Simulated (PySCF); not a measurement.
## Cluster of carbonyl fluoride and thioformaldehyde (C2H2F2OS)

The system is a cluster of carbonyl fluoride and thioformaldehyde, neutral, singlet.

Parts: 1 = carbonyl fluoride (O=C(F)F), atoms 1–4; 2 = thioformaldehyde (C=S), atoms 5–8.

```xyz
8

O    -0.610    0.831   -1.148
C    -0.098    0.417   -0.174
F    -0.720   -0.057    0.870
F     1.186    0.263    0.004
C    -0.606    3.819   -0.204
S     0.047    3.225    1.140
H    -0.809    4.893   -0.327
H    -0.876    3.169   -1.051
```
Atoms count from 1 in this order.

In these coordinates O1···H8 is 2.354 Å. Part 2 is then moved rigidly along that line, all else held; at short range other atoms may come into contact.

The starting structure comes from a short search with a few starts; no frequency run checks that it is a minimum, and another way of binding may lie lower.

Computed with PySCF: PBE0-D3(0)/def2-SVPD interaction energy, counterpoise and uncorrected, gas phase. Density fitting is used. Geometry: PBE0-D3(BJ)/def2-SVP.

Energies in kJ/mol, cluster less frozen parts; CP is counterpoise-corrected. Electrostatic, Pauli, orbital and dispersion terms sum to the uncorrected value; Pauli holds the exchange-correlation of the frozen density too, and orbital the superposition error (at most 6.1 kJ/mol here).

```json
{"O1···H8 (Å)": "1.883", "CP": "8.8", "electrostatic": "-90.4", "Pauli": "148.8", "orbital": "-50.1", "dispersion": "-5.5"}
{"O1···H8 (Å)": "2.001", "CP": "-4.1", "electrostatic": "-68.3", "Pauli": "101.1", "orbital": "-36.4", "dispersion": "-5.9"}
{"O1···H8 (Å)": "2.119", "CP": "-11.8", "electrostatic": "-52.3", "Pauli": "68.7", "orbital": "-26.8", "dispersion": "-6.1"}
{"O1···H8 (Å)": "2.236", "CP": "-16.0", "electrostatic": "-40.7", "Pauli": "46.7", "orbital": "-20.1", "dispersion": "-6.1"}
{"O1···H8 (Å)": "2.354", "CP": "-17.9", "electrostatic": "-32.2", "Pauli": "31.8", "orbital": "-15.3", "dispersion": "-5.9"}
{"O1···H8 (Å)": "2.472", "CP": "?", "electrostatic": "?", "Pauli": "?", "orbital": "?", "dispersion": "?"}
{"O1···H8 (Å)": "2.589", "CP": "-17.9", "electrostatic": "-21.2", "Pauli": "14.8", "orbital": "-9.3", "dispersion": "-5.2"}
{"O1···H8 (Å)": "2.942", "CP": "?", "electrostatic": "?", "Pauli": "?", "orbital": "?", "dispersion": "?"}
{"O1···H8 (Å)": "3.531", "CP": "-8.6", "electrostatic": "-6.0", "Pauli": "0.4", "orbital": "-2.0", "dispersion": "-2.3"}
{"O1···H8 (Å)": "4.708", "CP": "-2.7", "electrostatic": "-1.9", "Pauli": "-0.2", "orbital": "-0.5", "dispersion": "-0.6"}
{"O1···H8 (Å)": "7.062", "CP": "-0.5", "electrostatic": "-0.4", "Pauli": "0.0", "orbital": "0.0", "dispersion": "-0.1"}
```

**Question.** Fill in the withheld rows.

**Answer.** 
```tsv
O1···H8 (Å)	CP	electrostatic	Pauli	orbital	dispersion
2.472	-18.3	-25.9	21.7	-11.8	-5.6
2.942	-14.4	-12.4	4.6	-4.9	-3.9
```

The 11 runs took 3.4 min in all, one thread each of Intel Xeon Platinum 8259CL on a shared host, launched as `OMP_NUM_THREADS=1 python cluster_run.py task.json out`.
